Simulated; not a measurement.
Nudged elastic band run: C₃H₆N₂O

Input file:

```yaml
crystal:
  periodic: [false, false, false]
  atoms:
    - { symbol: C, position_ang: [-1.278896, -2.239251, 0.682991] }
    - { symbol: C, position_ang: [-0.511274, -1.17115, 0.676192] }
    - { symbol: "N", position_ang: [0.238181, -0.210476, 0.716736] }
    - { symbol: C, position_ang: [0.184757, 0.894715, -0.239698] }
    - { symbol: "N", position_ang: [1.445568, 1.115071, -0.869763] }
    - { symbol: O, position_ang: [-0.182015, 2.009083, 0.497256] }
    - { symbol: H, position_ang: [-0.995061, -3.127199, 0.114634] }
    - { symbol: H, position_ang: [-2.203189, -2.24732, 1.264139] }
    - { symbol: H, position_ang: [-0.557621, 0.663293, -1.033893] }
    - { symbol: H, position_ang: [2.188154, 1.080721, -0.171457] }
    - { symbol: H, position_ang: [1.641515, 0.410916, -1.576614] }
    - { symbol: H, position_ang: [0.106681, 2.766596, -0.026623] }
basis:
  gaussian: { orbitals: def2-SVP }
hamiltonian:
  xc: pbe0
  dispersion: d4
neb:
  order_check: false
  images: 9
  f_tol: 0.03
  max_iterations: 60
  final_atoms:
    - { symbol: C, position_ang: [-1.21389623, -2.1708154, 0.70868572] }
    - { symbol: C, position_ang: [-0.54143729, -1.0410384, 0.66889372] }
    - { symbol: "N", position_ang: [0.10942191, -0.00958631, 0.68211545] }
    - { symbol: C, position_ang: [0.142061, 0.96647947, -0.42449999] }
    - { symbol: "N", position_ang: [1.4451482, 1.02760142, -1.00342116] }
    - { symbol: O, position_ang: [-0.27958497, 2.17797792, 0.08225398] }
    - { symbol: H, position_ang: [-0.76418595, -3.09541565, 0.34122826] }
    - { symbol: H, position_ang: [-2.22759316, -2.19411938, 1.11361803] }
    - { symbol: H, position_ang: [-0.57480273, 0.68333021, -1.21445979] }
    - { symbol: H, position_ang: [2.15774308, 1.07972865, -0.27592452] }
    - { symbol: H, position_ang: [1.63707397, 0.19793096, -1.55971819] }
    - { symbol: H, position_ang: [0.18685217, 2.32292552, 0.9151285] }
  initial_path:
    images:
      - { positions_ang: [[-1.278896, -2.239251, 0.682991], [-0.511274, -1.17115, 0.676192], [0.238181, -0.210476, 0.716736], [0.184757, 0.894715, -0.239698], [1.445568, 1.115071, -0.869763], [-0.182015, 2.009083, 0.497256], [-0.995061, -3.127199, 0.114634], [-2.203189, -2.24732, 1.264139], [-0.557621, 0.663293, -1.033893], [2.188154, 1.080721, -0.171457], [1.641515, 0.410916, -1.576614], [0.106681, 2.766596, -0.026623]] }
      - { positions_ang: [[-1.27771173, -2.19634494, 0.71540952], [-0.47923141, -1.18909584, 0.61614878], [0.29323289, -0.29078992, 0.56582827], [0.19519363, 0.85611271, -0.30262614], [1.43058237, 1.17163976, -0.87273034], [-0.25587297, 1.91711605, 0.4594813], [-1.05377914, -3.11243507, 0.23201457], [-2.1832934, -2.09807778, 1.28275695], [-0.53068451, 0.64822528, -1.11313976], [2.13409684, 1.14040891, -0.13420312], [1.6887262, 0.48984226, -1.55792187], [0.11554122, 2.60839759, 0.14288183]] }
      - { positions_ang: [[-1.27652746, -2.15343888, 0.74782805], [-0.44718881, -1.20704168, 0.55610555], [0.34828478, -0.37110384, 0.41492055], [0.20563026, 0.81751041, -0.36555429], [1.41559674, 1.22820853, -0.87569768], [-0.32973094, 1.82514909, 0.4217066], [-1.11249728, -3.09767113, 0.34939515], [-2.1633978, -1.94883557, 1.30137491], [-0.50374801, 0.63315756, -1.19238651], [2.08003968, 1.20009682, -0.09694924], [1.73593741, 0.56876852, -1.53922975], [0.12440143, 2.45019918, 0.31238667]] }
      - { positions_ang: [[-1.27534319, -2.11053283, 0.78024657], [-0.41514622, -1.22498753, 0.49606233], [0.40333668, -0.45141776, 0.26401282], [0.21606689, 0.77890812, -0.42848243], [1.40061111, 1.28477729, -0.87866502], [-0.40358892, 1.73318214, 0.38393189], [-1.17121542, -3.0829072, 0.46677572], [-2.1435022, -1.79959335, 1.31999286], [-0.47681152, 0.61808984, -1.27163327], [2.02598252, 1.25978473, -0.05969536], [1.78314861, 0.64769478, -1.52053762], [0.13326165, 2.29200077, 0.4818915]] }
      - { positions_ang: [[-1.27415892, -2.06762677, 0.81266509], [-0.38310362, -1.24293337, 0.43601911], [0.45838857, -0.53173168, 0.1131051], [0.22650352, 0.74030582, -0.49141057], [1.38562548, 1.34134605, -0.88163236], [-0.47744689, 1.64121519, 0.34615719], [-1.22993356, -3.06814327, 0.58415629], [-2.1236066, -1.65035114, 1.33861081], [-0.44987502, 0.60302213, -1.35088002], [1.97192535, 1.31947264, -0.02244148], [1.83035982, 0.72662104, -1.5018455], [0.14212186, 2.13380235, 0.65139634]] }
      - { positions_ang: [[-1.27297465, -2.02472071, 0.84508362], [-0.35106103, -1.26087921, 0.37597589], [0.51344046, -0.6120456, -0.03780263], [0.23694015, 0.70170353, -0.55433872], [1.37063985, 1.39791481, -0.88459969], [-0.55130486, 1.54924824, 0.30838249], [-1.2886517, -3.05337933, 0.70153686], [-2.103711, -1.50110892, 1.35722876], [-0.42293853, 0.58795441, -1.43012678], [1.91786819, 1.37916055, 0.0148124], [1.87757102, 0.8055473, -1.48315337], [0.15098208, 1.97560394, 0.82090117]] }
      - { positions_ang: [[-1.26115896, -2.05393965, 0.81780404], [-0.38913628, -1.21691105, 0.43455945], [0.43263675, -0.49155374, 0.10618099], [0.21796432, 0.75465872, -0.52837097], [1.38554152, 1.32385213, -0.90836399], [-0.49696088, 1.67499417, 0.26315679], [-1.18375855, -3.0617866, 0.62947514], [-2.12848743, -1.63971101, 1.30850662], [-0.45331137, 0.60702957, -1.38699338], [1.96584317, 1.31927417, -0.04333498], [1.82947161, 0.68402403, -1.49846634], [0.1581561, 2.04506826, 0.83974664]] }
      - { positions_ang: [[-1.24934328, -2.08315859, 0.79052446], [-0.42721153, -1.17294289, 0.49314302], [0.35183304, -0.37106189, 0.2501646], [0.19898849, 0.8076139, -0.50240323], [1.40044319, 1.24978945, -0.93212828], [-0.44261691, 1.80074011, 0.21793108], [-1.0788654, -3.07019386, 0.55741342], [-2.15326386, -1.7783131, 1.25978447], [-0.48368421, 0.62610473, -1.34385998], [2.01381815, 1.25938779, -0.10148237], [1.7813722, 0.56250076, -1.5137793], [0.16533012, 2.11453257, 0.8585921]] }
      - { positions_ang: [[-1.2375276, -2.11237752, 0.76324488], [-0.46528678, -1.12897473, 0.55172658], [0.27102933, -0.25057003, 0.39414822], [0.18001266, 0.86056909, -0.47643548], [1.41534486, 1.17572678, -0.95589257], [-0.38827293, 1.92648605, 0.17270538], [-0.97397225, -3.07860113, 0.4853517], [-2.1780403, -1.91691519, 1.21106232], [-0.51405705, 0.64517989, -1.30072659], [2.06179313, 1.19950141, -0.15962975], [1.73327279, 0.4409775, -1.52909226], [0.17250413, 2.18399689, 0.87743757]] }
      - { positions_ang: [[-1.22571191, -2.14159646, 0.7359653], [-0.50336204, -1.08500656, 0.61031015], [0.19022562, -0.13007817, 0.53813183], [0.16103683, 0.91352428, -0.45046774], [1.43024653, 1.1016641, -0.97965687], [-0.33392895, 2.05223198, 0.12747968], [-0.8690791, -3.08700839, 0.41328998], [-2.20281673, -2.05551729, 1.16234018], [-0.54442989, 0.66425505, -1.25759319], [2.10976811, 1.13961503, -0.21777713], [1.68517338, 0.31945423, -1.54440523], [0.17967815, 2.25346121, 0.89628303]] }
      - { positions_ang: [[-1.21389623, -2.1708154, 0.70868572], [-0.54143729, -1.0410384, 0.66889372], [0.10942191, -0.00958631, 0.68211545], [0.142061, 0.96647947, -0.42449999], [1.4451482, 1.02760142, -1.00342116], [-0.27958497, 2.17797792, 0.08225398], [-0.76418595, -3.09541565, 0.34122826], [-2.22759316, -2.19411938, 1.11361803], [-0.57480273, 0.68333021, -1.21445979], [2.15774308, 1.07972865, -0.27592452], [1.63707397, 0.19793096, -1.55971819], [0.18685217, 2.32292552, 0.9151285]] }
```

Command:

```bash
$ dft run input.yaml --threads 2 --pin off --max-ram 3072MiB --backend cpu --events-out ev --progress --plain --runs-dir out
```

Output, in part (warnings, iteration lines, the closing report on the highest movable image, with atoms numbered from 0):

```
NEB end point (image 0): max|allowed force component| = 8.396e-3 eV/Å (the criterion of neb.relax_end_points is 1.000e-2)
NEB end point (image 10): max|allowed force component| = 6.107e-3 eV/Å (the criterion of neb.relax_end_points is 1.000e-2)
NEB iter   1: max|band force component| = 1.597e1 eV/Å  barrier→ = 2.3597 eV  barrier← = 2.3292 eV  Δτ_max = 0.1963 Å  (308 SCF iters)
NEB iter   2: max|band force component| = 1.569e0 eV/Å  barrier→ = 0.4599 eV  barrier← = 0.4294 eV  Δτ_max = 0.1980 Å  (279 SCF iters)
NEB iter   3: max|band force component| = 9.813e-1 eV/Å  barrier→ = 0.2671 eV  barrier← = 0.2367 eV  Δτ_max = 0.1982 Å  (286 SCF iters)
NEB iter   4: max|band force component| = 1.264e0 eV/Å  barrier→ = 0.3142 eV  barrier← = 0.2838 eV  Δτ_max = 0.1005 Å  (292 SCF iters)
NEB iter   5: max|band force component| = 5.922e-1 eV/Å  barrier→ = 0.1500 eV  barrier← = 0.1196 eV  Δτ_max = 0.2000 Å  (283 SCF iters)
NEB iter   6: max|band force component| = 2.501e0 eV/Å  barrier→ = 0.4819 eV  barrier← = 0.4514 eV  Δτ_max = 0.0994 Å  (287 SCF iters)
NEB iter   7: max|band force component| = 7.727e-1 eV/Å  barrier→ = 0.1336 eV  barrier← = 0.1031 eV  Δτ_max = 0.1967 Å  (288 SCF iters)
NEB iter   8: max|band force component| = 9.130e-1 eV/Å  barrier→ = 0.1146 eV  barrier← = 0.0841 eV  Δτ_max = 0.0997 Å  (283 SCF iters)
NEB iter   9: max|band force component| = 4.773e-1 eV/Å  barrier→ = 0.0860 eV  barrier← = 0.0556 eV  CI = image 5  Δτ_max = 0.0996 Å  (279 SCF iters)
NEB iter  10: max|band force component| = 2.350e-1 eV/Å  barrier→ = 0.0668 eV  barrier← = 0.0363 eV  CI = image 5  Δτ_max = 0.0912 Å  (285 SCF iters)
NEB iter  11: max|band force component| = 2.787e-1 eV/Å  barrier→ = 0.0590 eV  barrier← = 0.0285 eV  CI = image 5  Δτ_max = 0.0454 Å  (284 SCF iters)
NEB iter  12: max|band force component| = 2.387e-1 eV/Å  barrier→ = 0.0533 eV  barrier← = 0.0228 eV  CI = image 5  Δτ_max = 0.0457 Å  (285 SCF iters)
NEB iter  13: max|band force component| = 3.715e-1 eV/Å  barrier→ = 0.0502 eV  barrier← = 0.0197 eV  CI = image 6  Δτ_max = 0.0228 Å  (281 SCF iters)
NEB iter  14: max|band force component| = 2.678e-1 eV/Å  barrier→ = 0.0479 eV  barrier← = 0.0174 eV  CI = image 5  Δτ_max = 0.0227 Å  (292 SCF iters)
NEB iter  15: max|band force component| = 9.514e-2 eV/Å  barrier→ = 0.0469 eV  barrier← = 0.0165 eV  CI = image 5  Δτ_max = 0.0453 Å  (296 SCF iters)
NEB iter  16: max|band force component| = 3.823e-1 eV/Å  barrier→ = 0.0458 eV  barrier← = 0.0153 eV  CI = image 5  Δτ_max = 0.0227 Å  (273 SCF iters)
NEB iter  17: max|band force component| = 1.489e-1 eV/Å  barrier→ = 0.0443 eV  barrier← = 0.0138 eV  CI = image 5  Δτ_max = 0.0453 Å  (283 SCF iters)
NEB iter  18: max|band force component| = 1.359e-1 eV/Å  barrier→ = 0.0416 eV  barrier← = 0.0112 eV  CI = image 5  Δτ_max = 0.0449 Å  (285 SCF iters)
NEB iter  19: max|band force component| = 1.876e-1 eV/Å  barrier→ = 0.0434 eV  barrier← = 0.0129 eV  CI = image 7  Δτ_max = 0.0225 Å  (286 SCF iters)
NEB iter  20: max|band force component| = 1.158e-1 eV/Å  barrier→ = 0.0402 eV  barrier← = 0.0098 eV  CI = image 7  Δτ_max = 0.0226 Å  (274 SCF iters)
NEB iter  21: max|band force component| = 2.850e-1 eV/Å  barrier→ = 0.0388 eV  barrier← = 0.0084 eV  CI = image 7  Δτ_max = 0.0113 Å  (284 SCF iters)
NEB iter  22: max|band force component| = 1.243e-1 eV/Å  barrier→ = 0.0388 eV  barrier← = 0.0083 eV  CI = image 7  Δτ_max = 0.0226 Å  (275 SCF iters)
NEB iter  23: max|band force component| = 8.271e-2 eV/Å  barrier→ = 0.0386 eV  barrier← = 0.0081 eV  CI = image 7  Δτ_max = 0.0225 Å  (280 SCF iters)
NEB iter  24: max|band force component| = 6.660e-2 eV/Å  barrier→ = 0.0385 eV  barrier← = 0.0081 eV  CI = image 7  Δτ_max = 0.0224 Å  (266 SCF iters)
NEB iter  25: max|band force component| = 3.402e-2 eV/Å  barrier→ = 0.0385 eV  barrier← = 0.0080 eV  CI = image 7  Δτ_max = 0.0317 Å  (264 SCF iters)
NEB iter  26: max|band force component| = 5.258e-2 eV/Å  barrier→ = 0.0385 eV  barrier← = 0.0080 eV  CI = image 7  Δτ_max = 0.0158 Å  (269 SCF iters)
NEB iter  27: max|band force component| = 1.285e-1 eV/Å  barrier→ = 0.0384 eV  barrier← = 0.0079 eV  CI = image 7  Δτ_max = 0.0079 Å  (265 SCF iters)
NEB iter  28: max|band force component| = 4.834e-2 eV/Å  barrier→ = 0.0385 eV  barrier← = 0.0080 eV  CI = image 7  Δτ_max = 0.0159 Å  (243 SCF iters)
NEB iter  29: max|band force component| = 6.586e-2 eV/Å  barrier→ = 0.0385 eV  barrier← = 0.0081 eV  CI = image 7  Δτ_max = 0.0079 Å  (289 SCF iters)
NEB iter  30: max|band force component| = 2.885e-2 eV/Å  barrier→ = 0.0385 eV  barrier← = 0.0080 eV  CI = image 7  Δτ_max = 0.0000 Å  (499 SCF iters)
Total energy: -8218.83858798 eV, -302.0367471794 hartree
Atom 0 at    -1.237778    -2.195674     0.737701 Å, force    -0.000030    -0.003568    -0.011189 eV/Å
Atom 1 at    -0.519922    -1.094578     0.681368 Å, force     0.001355     0.004190     0.011139 eV/Å
Atom 2 at     0.171667    -0.090297     0.679887 Å, force    -0.008700     0.000150    -0.014910 eV/Å
Atom 3 at     0.144248     0.921950    -0.391757 Å, force    -0.000433     0.005046     0.011196 eV/Å
Atom 4 at     1.467329     1.114012    -0.895793 Å, force    -0.001832     0.000226    -0.006575 eV/Å
Atom 5 at    -0.414167     2.077953     0.117461 Å, force     0.010570    -0.007053    -0.000272 eV/Å
Atom 6 at    -0.859791    -3.125566     0.308125 Å, force    -0.000075     0.002675     0.004318 eV/Å
Atom 7 at    -2.219264    -2.187300     1.216031 Å, force     0.004134     0.000755     0.001911 eV/Å
Atom 8 at    -0.520123     0.598501    -1.211225 Å, force     0.000149     0.001130    -0.001356 eV/Å
Atom 9 at     2.154821     0.894079    -0.176885 Å, force     0.002029    -0.000051     0.002720 eV/Å
Atom 10 at     1.658524     0.524958    -1.700204 Å, force    -0.001816    -0.002186     0.003596 eV/Å
Atom 11 at     0.251258     2.506962     0.669190 Å, force    -0.005352    -0.001314    -0.000578 eV/Å
Dipole moment:     0.265795    -0.250315    -0.137042 e Å
```

The run converged. A vibrational analysis at the climbing image gives one clearly imaginary mode, 113i cm⁻¹: a first-order saddle point.

Final band (atoms are numbered from 1 in the order of the input):

```csv
image,path coordinate (Å),energy (eV),dihedral N5–C4–O6–H12 (°)
0,0.00,0.000,38
1,0.19,0.003,30
2,0.38,0.014,17
3,0.57,0.026,4
4,0.76,0.034,-10
5,0.95,0.037,-23
6,1.15,0.038,-36
7,1.34,0.038,-45
8,1.55,0.036,-56
9,1.76,0.032,-67
10,1.97,0.030,-76
```

Time of the run: 7 min on 2 threads of Intel(R) Xeon(R) 6975P-C (Granite Rapids), on a shared host, peak memory 0.31 GiB.
